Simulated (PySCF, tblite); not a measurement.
# C₄H₉+: deprotonation, NMR shifts

What do calculations give for the deprotonation, NMR shifts of C₄H₉+ (`C[C+](C)C`)?

Programs: tblite 0.8.0 and PySCF 2.14.0, with routines of our own; each step states its level. All values are computed. Atoms count from 0.

### Step 1. The starting structure

13 atoms, charge 1, multiplicity 1; geometry from: start built from the parent or by distance geometry.

### Step 2. Optimising the geometry with GFN2-xTB

The job: settings as JSON, then the geometry in Å.

```
{"job": {"kind": "relax", "xc": "GFN2-xTB", "basis": "xTB"}, "charge": 1, "multiplicity": 1}
C     -0.338500     1.380600     0.202100
C     -0.007000    -0.050800     0.064300
C      1.441700    -0.431000     0.274800
C     -1.089100    -0.994000    -0.225900
H      0.200500     1.868400    -0.622400
H      0.023200     1.698100     1.181900
H     -1.450800     1.478400     0.089700
H      2.061400     0.160600    -0.466500
H      1.652700    -1.496800     0.195700
H      1.734900    -0.017200     1.262900
H     -1.244600    -1.003000    -1.322300
H     -0.951500    -2.015600     0.205100
H     -2.041800    -0.576900     0.246700
```

Command:

```
$ OMP_NUM_THREADS=1 python redox_run.py task.json out
```

This one command runs all jobs of the session in turn.

Output:

```text
step      E/eV     max force
  0    -344.68136    1.778
  1    -344.85257    0.738
  2    -344.94333    0.603
  3    -344.97275    0.405
  4    -344.98573    0.377
  5    -344.99799    0.323
  6    -345.01335    0.344
  7    -345.02275    0.307
  8    -345.02903    0.287
  9    -345.03588    0.272
 10    -345.04510    0.323
 11    -345.05421    0.294
 12    -345.05938    0.170
 13    -345.06119    0.125
 14    -345.06225    0.099
 15    -345.06347    0.096
 16    -345.06435    0.078
 17    -345.06476    0.035
 18    -345.06493    0.030
 19    -345.06506    0.031
 20    -345.06518    0.034
 21    -345.06530    0.028
 22    -345.06546    0.031
 23    -345.06574    0.058
 24    -345.06630    0.085
 25    -345.06721    0.093
 26    -345.06820    0.090
 27    -345.06903    0.099
 28    -345.06997    0.093
 29    -345.07133    0.132
 30    -345.07379    0.182
 31    -345.07700    0.178
 32    -345.08053    0.156
 33    -345.08401    0.142
 34    -345.08448    0.295
 35    -345.08780    0.286
 36    -345.09143    0.144
 37    -345.09472    0.126
 38    -345.09662    0.129
 39    -345.09808    0.142
 40    -345.09962    0.106
 41    -345.10058    0.096
 42    -345.10201    0.082
 43    -345.10302    0.070
 44    -345.10358    0.054
 45    -345.10381    0.041
 46    -345.10401    0.047
 47    -345.10420    0.042
 48    -345.10436    0.033
 49    -345.10447    0.027
 50    -345.10456    0.019
 51    -345.10462    0.014
 52    -345.10465    0.015
 53    -345.10468    0.015
 54    -345.10471    0.014
 55    -345.10476    0.013
 56    -345.10480    0.012
 57    -345.10483    0.012
 58    -345.10486    0.014
 59    -345.10491    0.018
 60    -345.10497    0.019
 61    -345.10503    0.018
 62    -345.10507    0.015
 63    -345.10510    0.016
 64    -345.10514    0.016
 65    -345.10522    0.019
 66    -345.10533    0.025
 67    -345.10545    0.027
 68    -345.10558    0.026
 69    -345.10574    0.035
 70    -345.10576    0.082
 71    -345.10625    0.037
 72    -345.10698    0.064
 73    -345.10245    0.421
 74    -345.10829    0.040
 75    -345.10895    0.041
 76    -345.10063    0.525
 77    -345.10991    0.055
 78    -345.11065    0.048
 79    -345.10130    0.492
 80    -345.11149    0.044
 81    -345.11213    0.035
 82    -345.09942    0.495
 83    -345.11274    0.031
 84    -345.11319    0.024
 85    -345.10710    0.337
 86    -345.11380    0.022
 87    -345.11419    0.028
 88    -345.11359    0.172
 89    -345.11489    0.034
 90    -345.11517    0.039
 91    -345.11563    0.097
 92    -345.11611    0.044
 93    -345.11662    0.022
 94    -345.11709    0.062
 95    -345.11722    0.022
 96    -345.11726    0.018
 97    -345.11728    0.021
 98    -345.11730    0.019
 99    -345.11733    0.012
100    -345.11736    0.016
101    -345.11742    0.021
102    -345.11750    0.027
103    -345.11761    0.028
104    -345.11774    0.031
105    -345.11791    0.037
106    -345.11812    0.041
107    -345.11834    0.048
108    -345.11853    0.053
109    -345.11871    0.044
110    -345.11886    0.022
111    -345.11896    0.052
112    -345.11904    0.021
113    -345.11913    0.014
114    -345.11919    0.013
115    -345.11921    0.009
```

Along the way: (not every step is listed)

| step | energy from step 0 (eV) | largest force (eV/Å) |
| --- | --- | --- |
| 0 | 0.0000 | 1.7781 |
| 1 | -0.1712 | 0.7376 |
| 2 | -0.2620 | 0.6031 |
| 3 | -0.2914 | 0.4050 |
| 4 | -0.3044 | 0.3771 |
| 5 | -0.3166 | 0.3232 |
| 6 | -0.3320 | 0.3443 |
| 7 | -0.3414 | 0.3067 |
| 8 | -0.3477 | 0.2872 |
| 18 | -0.3836 | 0.0298 |
| 28 | -0.3886 | 0.0931 |
| 38 | -0.4153 | 0.1287 |
| 48 | -0.4230 | 0.0332 |
| 58 | -0.4235 | 0.0142 |
| 68 | -0.4242 | 0.0263 |
| 78 | -0.4293 | 0.0483 |
| 88 | -0.4322 | 0.1716 |
| 98 | -0.4359 | 0.0190 |
| 108 | -0.4372 | 0.0531 |
| 110 | -0.4375 | 0.0223 |
| 111 | -0.4376 | 0.0515 |
| 112 | -0.4377 | 0.0209 |
| 113 | -0.4378 | 0.0144 |
| 114 | -0.4378 | 0.0135 |
| 115 | -0.4379 | 0.0091 |

Distances of close pairs at the start and the end, largest changes first:

| bond | before (Å) | after (Å) | change (Å) |
| --- | --- | --- | --- |
| C1–C2 | 1.512 | 1.448 | -0.065 |
| C3–H12 | 1.142 | 1.096 | -0.047 |
| C2–H7 | 1.133 | 1.087 | -0.046 |
| C0–H6 | 1.122 | 1.087 | -0.036 |
| C3–H11 | 1.117 | 1.087 | -0.030 |
| C0–C1 | 1.476 | 1.448 | -0.028 |
| C1–C3 | 1.465 | 1.448 | -0.017 |
| C2–H9 | 1.111 | 1.096 | -0.015 |

The next job starts from the end point, and lists it.

### Step 3. Vibrational analysis with GFN2-xTB

The job: settings as JSON, then the geometry in Å.

```
{"job": {"kind": "ir", "xc": "GFN2-xTB", "basis": "xTB"}, "charge": 1, "multiplicity": 1}
C     -0.348019     1.401288    -0.031118
C     -0.001083     0.000311     0.083467
C      1.372633    -0.387694     0.325172
C     -1.027185    -1.013398    -0.043264
H      0.251012     1.870009    -0.819909
H     -0.028779     1.936915     0.870068
H     -1.403786     1.582395    -0.213375
H      2.060729     0.449530     0.406571
H      1.710315    -1.071186    -0.462113
H      1.429823    -1.005854     1.228125
H     -1.539174    -0.903076    -1.006072
H     -0.659689    -2.030687     0.064711
H     -1.825574    -0.827580     0.683689
```

Output:

```text
mode    cm-1     km/mol
  1      72.3      0.01
  2      75.7      0.00
  3     193.2     55.54
  4     400.1      0.28
  5     400.6      0.24
  6     439.8      9.52
  7     798.6      0.00
  8     798.9      0.00
  9     870.2      0.00
 10     963.0      0.00
 11     996.9     30.49
 12     997.3     30.63
 13    1020.0    100.76
 14    1277.8    492.06
 15    1277.9    492.45
 16    1315.5      0.00
 17    1330.0     15.58
 18    1330.1     15.77
 19    1363.7      0.09
 20    1364.1      0.51
 21    1367.5     68.71
 22    1444.6      0.00
 23    1459.6     75.92
 24    1459.7     76.08
 25    2928.7      0.02
 26    2928.8      0.12
 27    2932.4     75.78
 28    2970.6     62.47
 29    2970.8     62.41
 30    2974.3      0.12
 31    3063.8      0.46
 32    3067.0      1.81
 33    3069.1      2.13
ZPE 298.602  H(298)-E 317.710  G(298)-E 226.425 kJ/mol  S 306.17 J/(mol K)
```

The strongest bands and the atoms that carry them (share of the mass-weighted mode):

| cm⁻¹ | km/mol | atoms |
| --- | --- | --- |
| 1020 | 100.8 | C1 32 % |
| 1278 | 492.1 | H12 20 %, H10 20 %, H9 15 %, H8 15 % |
| 1278 | 492.4 | H5 23 %, H4 23 % |
| 1368 | 68.7 | H11 23 %, H7 16 %, H6 15 % |
| 1460 | 75.9 | C1 20 %, H6 14 %, C3 14 %, H11 10 % |
| 1460 | 76.1 | C1 20 %, H7 16 %, C2 15 %, H9 10 % |
| 2932 | 75.8 | H10 18 %, H5 15 %, H8 15 %, H12 15 % |
| 2971 | 62.5 | H12 33 %, H10 27 %, H9 17 %, H8 16 % |

### Step 4. Relaxing the molecule at PBE0-D3(BJ)/def2-SVP

Settings changed since step 3:

```diff
@@ -1,2 +1,2 @@
-{"job": {"kind": "ir", "xc": "GFN2-xTB", "basis": "xTB"}, "charge": 1, "multiplicity": 1}
+{"job": {"xc": "PBE0", "basis": "def2-SVP", "d3": "d3bj", "grid": 1, "kind": "geom"}, "charge": 1, "multiplicity": 1}
 C     -0.348019     1.401288    -0.031118
```

Output:

```text
step   0  E = -157.24094178  max force = 0.007307
step   1  E = -157.24227156  max force = 0.001288
step   2  E = -157.24227902  max force = 0.000113
optimisation converged
```

It took 19 s on 1 thread of Intel Xeon Platinum 8175M at 2.50GHz, shared host.

The steps of the relaxation:

| step | energy from step 0 (eV) | largest force component (eV/Å) |
| --- | --- | --- |
| 0 | 0.0000 | 0.3757 |
| 1 | -0.0362 | 0.0662 |
| 2 | -0.0364 | 0.0058 |

Distances of close pairs at the start and the end, largest changes first:

| bond | before (Å) | after (Å) | change (Å) |
| --- | --- | --- | --- |
| C3–H12 | 1.096 | 1.108 | +0.013 |
| C0–H5 | 1.096 | 1.109 | +0.013 |
| C2–H9 | 1.096 | 1.109 | +0.013 |
| C2–H8 | 1.096 | 1.109 | +0.013 |
| C0–H4 | 1.096 | 1.109 | +0.013 |
| C3–H10 | 1.096 | 1.109 | +0.013 |
| C0–H6 | 1.087 | 1.096 | +0.009 |
| C2–H7 | 1.087 | 1.096 | +0.009 |

The end geometry stands in the next job.

| at the end point | value |
| --- | --- |
| point group (found at 0.08 Å tolerance) | C3h |
| rotational constants (GHz, main isotopes) | 8.328, 8.326, 4.501 |

### Step 5. Harmonic vibrations (C4H9+): PBE0-D3(BJ)/def2-SVP

The job: settings as JSON, then the geometry in Å.

```
{"job": {"xc": "PBE0", "basis": "def2-SVP", "d3": "d3bj", "grid": 2, "kind": "hessian"}, "charge": 1, "multiplicity": 1}
C     -0.373112     1.402459    -0.035141
C     -0.000252    -0.000106     0.083784
C      1.388260    -0.366704     0.324802
C     -1.015963    -1.036226    -0.039012
H      0.249243     1.862731    -0.828647
H     -0.036477     1.929765     0.880173
H     -1.438034     1.584760    -0.219553
H      2.083196     0.477149     0.404366
H      1.707018    -1.065061    -0.475101
H      1.428799    -0.998088     1.235061
H     -1.529735    -0.903298    -1.012497
H     -0.646315    -2.062441     0.068492
H     -1.819408    -0.827060     0.695401
```

Output:

```text
coarse grid: 9928 points
cycle   1  E = -157.1881927751  dE =  4.441e-01  |g| = 3.537e-01  |ddm| = 3.317e+00
cycle   2  E = -157.1762981748  dE =  1.189e-02  |g| = 4.238e-01  |ddm| = 7.680e-01
cycle   3  E = -157.2191863257  dE = -4.289e-02  |g| = 3.653e-02  |ddm| = 3.642e-01
cycle   4  E = -157.2194773987  dE = -2.911e-04  |g| = 1.681e-02  |ddm| = 5.402e-02
cycle   5  E = -157.2195559281  dE = -7.853e-05  |g| = 1.025e-03  |ddm| = 1.706e-02
cycle   6  E = -157.2195562302  dE = -3.021e-07  |g| = 1.464e-04  |ddm| = 1.575e-03
final grid: 93184 points
cycle   7  E = -157.2422753467  dE = -2.225e-05  |g| = 5.978e-03  |ddm| = 2.256e-02
cycle   8  E = -157.2422753789  dE = -3.217e-08  |g| = 6.008e-03  |ddm| = 1.115e-02
cycle   9  E = -157.2422850819  dE = -9.703e-06  |g| = 3.614e-04  |ddm| = 5.738e-03
cycle  10  E = -157.2422851127  dE = -3.079e-08  |g| = 1.057e-04  |ddm| = 4.281e-04
cycle  11  E = -157.2422851155  dE = -2.811e-09  |g| = 7.311e-06  |ddm| = 9.702e-05
cycle  12  E = -157.2422851155  dE = -1.455e-11  |g| = 1.673e-06  |ddm| = 1.459e-05
converged SCF energy = -157.2422851155

mode    cm-1
  1     -85.6
  2     -85.1
  3     156.6
  4     414.2
  5     414.5
  6     462.9
  7     780.6
  8     780.7
  9     828.9
 10     972.7
 11     972.8
 12     972.8
 13    1093.3
 14    1259.9
 15    1259.9
 16    1291.3
 17    1343.8
 18    1343.8
 19    1389.9
 20    1389.9
 21    1418.7
 22    1461.3
 23    1502.7
 24    1502.7
 25    3014.6
 26    3014.7
 27    3028.2
 28    3080.1
 29    3080.1
 30    3080.4
 31    3210.4
 32    3210.6
 33    3210.7
ZPE 305.732  H(298)-E 324.796  G(298)-E 233.392 kJ/mol  S 306.57 J/(mol K)
```

Wall time 3.3 min (1 thread of Intel Xeon Platinum 8175M at 2.50GHz, shared host); peak memory 1.5 GiB.

Zero-point energy 305.73 kJ/mol (xTB gave 298.60). The log holds an imaginary mode, so this geometry is no minimum and the value is not that of one.

### Step 6. Optimising the geometry at PBE0-D3(BJ)/def2-SVP

The job: settings as JSON, then the geometry in Å.

```
{"job": {"xc": "PBE0", "basis": "def2-SVP", "d3": "d3bj", "grid": 1, "kind": "geom"}, "charge": 1, "multiplicity": 1}
C     -0.373783     1.402679    -0.030822
C     -0.000277    -0.000060     0.083773
C      1.391106    -0.367493     0.307233
C     -1.018150    -1.035615    -0.025771
H      0.309522     1.920352    -0.739463
H     -0.123375     1.878357     0.949210
H     -1.428951     1.582582    -0.274008
H      2.092749     0.474710     0.345695
H      1.692118    -1.097110    -0.472042
H      1.442341    -0.965838     1.240266
H     -1.412403    -0.972531    -1.075266
H     -0.665034    -2.057354     0.181455
H     -1.908229    -0.765758     0.592087
```

Output:

```text
step   0  E = -157.24211388  max force = 0.006216
step   1  E = -157.23871758  max force = 0.032583
step   2  E = -157.24149802  max force = 0.014950
step   3  E = -157.24228134  max force = 0.001598
step   4  E = -157.24229769  max force = 0.000274
step   5  E = -157.24229965  max force = 0.000347
optimisation converged
```

Run time: 31 s. Hardware: 1 thread of Intel Xeon Platinum 8175M at 2.50GHz, shared host.

Along the way: (the energy doesn't fall at every step)

| step | energy from step 0 (eV) | largest force component (eV/Å) |
| --- | --- | --- |
| 0 | 0.0000 | 0.3196 |
| 1 | 0.0924 | 1.6755 |
| 2 | 0.0168 | 0.7688 |
| 3 | -0.0046 | 0.0822 |
| 4 | -0.0050 | 0.0141 |
| 5 | -0.0051 | 0.0178 |

Close pairs (by a distance rule), those that changed most:

| bond | before (Å) | after (Å) | change (Å) |
| --- | --- | --- | --- |
| C3–H10 | 1.123 | 1.109 | -0.013 |
| C3–H12 | 1.117 | 1.107 | -0.010 |
| C0–H5 | 1.118 | 1.111 | -0.007 |
| C0–H4 | 1.112 | 1.107 | -0.006 |
| C3–H11 | 1.101 | 1.096 | -0.005 |
| C0–H6 | 1.098 | 1.096 | -0.002 |
| C2–H8 | 1.109 | 1.108 | -0.001 |
| C2–H7 | 1.097 | 1.096 | -0.001 |

The next job starts from the end point, and lists it.

| at the end point | value |
| --- | --- |
| rotational constants (GHz, main isotopes) | 8.334, 8.323, 4.501 |

### Step 7. Harmonic vibrations (C₄H₉+): PBE0-D3(BJ)/def2-SVP

The job: settings as JSON, then the geometry in Å.

```
{"job": {"xc": "PBE0", "basis": "def2-SVP", "d3": "d3bj", "grid": 2, "kind": "hessian"}, "charge": 1, "multiplicity": 1}
C     -0.384836     1.402087     0.010475
C      0.000123    -0.000491     0.077412
C      1.402085    -0.362149     0.232486
C     -1.016592    -1.039887    -0.002618
H      0.237797     1.920255    -0.743417
H     -0.065760     1.873485     0.964008
H     -1.452644     1.581487    -0.158979
H      2.098879     0.483361     0.257601
H      1.674439    -1.076633    -0.569473
H      1.496758    -0.974841     1.152166
H     -1.533465    -0.923222    -0.977353
H     -0.642579    -2.063810     0.109645
H     -1.817083    -0.822581     0.730165
```

Output:

```text
coarse grid: 9928 points
cycle   1  E = -157.1881852497  dE =  4.449e-01  |g| = 3.539e-01  |ddm| = 3.317e+00
cycle   2  E = -157.1763279288  dE =  1.186e-02  |g| = 4.237e-01  |ddm| = 7.688e-01
cycle   3  E = -157.2192061446  dE = -4.288e-02  |g| = 3.656e-02  |ddm| = 3.642e-01
cycle   4  E = -157.2194978179  dE = -2.917e-04  |g| = 1.680e-02  |ddm| = 5.403e-02
cycle   5  E = -157.2195762420  dE = -7.842e-05  |g| = 1.041e-03  |ddm| = 1.707e-02
cycle   6  E = -157.2195765531  dE = -3.111e-07  |g| = 1.537e-04  |ddm| = 1.596e-03
final grid: 93184 points
cycle   7  E = -157.2422870240  dE = -2.260e-05  |g| = 6.005e-03  |ddm| = 2.244e-02
cycle   8  E = -157.2422870593  dE = -3.535e-08  |g| = 6.038e-03  |ddm| = 1.120e-02
cycle   9  E = -157.2422968601  dE = -9.801e-06  |g| = 3.654e-04  |ddm| = 5.769e-03
cycle  10  E = -157.2422968914  dE = -3.138e-08  |g| = 1.078e-04  |ddm| = 4.338e-04
cycle  11  E = -157.2422968944  dE = -2.930e-09  |g| = 7.502e-06  |ddm| = 9.866e-05
cycle  12  E = -157.2422968944  dE = -1.125e-11  |g| = 1.456e-06  |ddm| = 1.515e-05
converged SCF energy = -157.2422968944

mode    cm-1
  1     -93.4
  2     -80.3
  3     153.6
  4     413.5
  5     414.7
  6     461.3
  7     774.8
  8     778.5
  9     831.2
 10     971.7
 11     972.6
 12     975.3
 13    1092.5
 14    1260.0
 15    1260.9
 16    1291.5
 17    1342.6
 18    1343.8
 19    1388.7
 20    1389.9
 21    1418.2
 22    1461.8
 23    1502.5
 24    1502.8
 25    3012.2
 26    3015.5
 27    3027.9
 28    3080.5
 29    3084.7
 30    3086.5
 31    3211.7
 32    3211.7
 33    3212.8
ZPE 305.763  H(298)-E 324.834  G(298)-E 230.685 kJ/mol  S 315.78 J/(mol K)
```

It took 3.4 min on 1 thread of Intel Xeon Platinum 8175M at 2.50GHz, shared host; peak memory 1.5 GiB.

Zero-point energy 305.76 kJ/mol (xTB gave 298.60). The log holds an imaginary mode, so this geometry is no minimum and the value is not that of one.

### Step 8. Single point (C₄H₉+): B3LYP-D3(BJ)/ma-def2-TZVP

Geometry: PBE0-D3(BJ)/def2-SVP.

Settings changed since step 7:

```diff
@@ -1,2 +1,2 @@
-{"job": {"xc": "PBE0", "basis": "def2-SVP", "d3": "d3bj", "grid": 2, "kind": "hessian"}, "charge": 1, "multiplicity": 1}
+{"job": {"kind": "sp", "xc": "B3LYP", "basis": "ma-def2-TZVP", "d3": "d3bj", "grid": 2}, "charge": 1, "multiplicity": 1}
 C     -0.384836     1.402087     0.010475
```

Output:

```text
coarse grid: 9928 points
cycle   1  E = -157.5939416762  dE =  4.300e-01  |g| = 4.191e-01  |ddm| = 2.395e+00
cycle   2  E = -157.5738369167  dE =  2.010e-02  |g| = 5.173e-01  |ddm| = 7.426e-01
cycle   3  E = -157.6336029386  dE = -5.977e-02  |g| = 5.551e-02  |ddm| = 3.026e-01
cycle   4  E = -157.6341955324  dE = -5.926e-04  |g| = 2.673e-02  |ddm| = 6.418e-02
cycle   5  E = -157.6343910222  dE = -1.955e-04  |g| = 1.941e-03  |ddm| = 2.816e-02
cycle   6  E = -157.6343920466  dE = -1.024e-06  |g| = 2.363e-04  |ddm| = 2.456e-03
final grid: 93184 points
cycle   7  E = -157.6266525823  dE = -5.582e-05  |g| = 5.364e-03  |ddm| = 1.006e-01
cycle   8  E = -157.6266515969  dE =  9.854e-07  |g| = 5.677e-03  |ddm| = 8.404e-03
cycle   9  E = -157.6266594804  dE = -7.883e-06  |g| = 2.147e-04  |ddm| = 4.519e-03
cycle  10  E = -157.6266594847  dE = -4.281e-09  |g| = 1.889e-04  |ddm| = 3.564e-04
cycle  11  E = -157.6266594935  dE = -8.852e-09  |g| = 2.269e-05  |ddm| = 1.476e-04
converged SCF energy = -157.6266594935
```

Run time: 13 s. Hardware: 1 thread of Intel Xeon Platinum 8175M at 2.50GHz, shared host; peak memory 0.62 GiB.

### Step 9. Optimising the geometry with GFN2-xTB

This step treats C4H8, `C=C(C)C`.

The job: settings as JSON, then the geometry in Å.

```
{"job": {"kind": "relax", "xc": "GFN2-xTB", "basis": "xTB"}, "charge": 0, "multiplicity": 1}
C     -0.368600     1.396000     0.005200
C     -0.010600     0.008200     0.054400
C      1.419500    -0.369800     0.235700
C     -1.019100    -1.025300    -0.023200
H     -0.069000     1.869600     0.975300
H     -1.463600     1.579800    -0.167800
H      2.099300     0.489200     0.246600
H      1.685900    -1.067600    -0.564400
H      1.505800    -0.981700     1.150900
H     -1.542800    -0.925900    -0.972000
H     -0.649500    -2.067800     0.102800
H     -1.825500    -0.829300     0.730000
```

Output:

```text
step      E/eV     max force
  0    -341.71990    4.302
  1    -342.12465    2.539
  2    -342.34163    1.869
  3    -342.66790    1.426
  4    -342.80238    1.418
  5    -342.84491    0.750
  6    -342.92630    1.070
  7    -343.00318    1.119
  8    -343.05069    0.721
  9    -343.10260    0.604
 10    -343.13258    0.621
 11    -343.14821    0.507
 12    -343.16196    0.298
 13    -343.17402    0.280
 14    -343.18017    0.185
 15    -343.18212    0.111
 16    -343.18336    0.139
 17    -343.18431    0.079
 18    -343.18497    0.050
 19    -343.18513    0.045
 20    -343.18534    0.048
 21    -343.18553    0.055
 22    -343.18576    0.051
 23    -343.18593    0.037
 24    -343.18609    0.040
 25    -343.18629    0.045
 26    -343.18652    0.048
 27    -343.18672    0.038
 28    -343.18686    0.034
 29    -343.18697    0.029
 30    -343.18708    0.035
 31    -343.18717    0.035
 32    -343.18725    0.036
 33    -343.18736    0.043
 34    -343.18756    0.057
 35    -343.18789    0.071
 36    -343.18837    0.080
 37    -343.18901    0.086
 38    -343.18984    0.102
 39    -343.19097    0.129
 40    -343.19235    0.137
 41    -343.19352    0.107
 42    -343.19385    0.111
 43    -343.19455    0.087
 44    -343.19501    0.050
 45    -343.19562    0.056
 46    -343.19639    0.078
 47    -343.19736    0.118
 48    -343.19904    0.126
 49    -343.20128    0.097
 50    -343.18268    0.605
 51    -343.20254    0.069
 52    -343.20311    0.064
 53    -343.20406    0.222
 54    -343.20524    0.068
 55    -343.20584    0.072
 56    -343.20687    0.208
 57    -343.20827    0.061
 58    -343.20885    0.071
 59    -343.20995    0.107
 60    -343.21064    0.109
 61    -343.21245    0.111
 62    -343.21371    0.106
 63    -343.21398    0.139
 64    -343.21527    0.153
 65    -343.21675    0.097
 66    -343.21918    0.134
 67    -343.22113    0.131
 68    -343.22200    0.078
 69    -343.22258    0.104
 70    -343.22311    0.054
 71    -343.22373    0.049
 72    -343.22461    0.046
 73    -343.22508    0.053
 74    -343.22536    0.039
 75    -343.22552    0.031
 76    -343.22568    0.034
 77    -343.22590    0.053
 78    -343.22615    0.034
 79    -343.22633    0.042
 80    -343.22647    0.048
 81    -343.22664    0.061
 82    -343.22681    0.052
 83    -343.22697    0.042
 84    -343.22711    0.037
 85    -343.22724    0.039
 86    -343.22743    0.043
 87    -343.22774    0.049
 88    -343.22819    0.053
 89    -343.22878    0.066
 90    -343.22948    0.064
 91    -343.23013    0.055
 92    -343.23045    0.040
 93    -343.23056    0.025
 94    -343.23043    0.066
 95    -343.23064    0.020
 96    -343.23066    0.014
 97    -343.23068    0.023
 98    -343.23071    0.007
```

The steps of the relaxation: (not every step is listed)

| step | energy from step 0 (eV) | largest force (eV/Å) |
| --- | --- | --- |
| 0 | 0.0000 | 4.3024 |
| 1 | -0.4047 | 2.5392 |
| 2 | -0.6217 | 1.8693 |
| 3 | -0.9480 | 1.4263 |
| 4 | -1.0825 | 1.4183 |
| 5 | -1.1250 | 0.7504 |
| 6 | -1.2064 | 1.0697 |
| 7 | -1.2833 | 1.1188 |
| 8 | -1.3308 | 0.7214 |
| 16 | -1.4635 | 0.1386 |
| 24 | -1.4662 | 0.0397 |
| 32 | -1.4674 | 0.0362 |
| 40 | -1.4724 | 0.1374 |
| 48 | -1.4791 | 0.1264 |
| 56 | -1.4870 | 0.2083 |
| 64 | -1.4954 | 0.1534 |
| 72 | -1.5047 | 0.0460 |
| 80 | -1.5066 | 0.0484 |
| 88 | -1.5083 | 0.0526 |
| 93 | -1.5107 | 0.0246 |
| 94 | -1.5105 | 0.0664 |
| 95 | -1.5107 | 0.0203 |
| 96 | -1.5108 | 0.0142 |
| 97 | -1.5108 | 0.0226 |
| 98 | -1.5108 | 0.0070 |

Close pairs (by a distance rule), those that changed most:

| bond | before (Å) | after (Å) | change (Å) |
| --- | --- | --- | --- |
| C0–C1 | 1.434 | 1.323 | -0.111 |
| C1–C3 | 1.446 | 1.499 | +0.053 |
| C0–H5 | 1.124 | 1.077 | -0.047 |
| C0–H4 | 1.120 | 1.077 | -0.043 |
| C3–H11 | 1.121 | 1.086 | -0.034 |
| C3–H10 | 1.113 | 1.090 | -0.024 |
| C2–H8 | 1.104 | 1.090 | -0.015 |
| C2–H6 | 1.096 | 1.087 | -0.009 |

The end geometry stands in the next job.

(Part 1 of 3 ends here.)
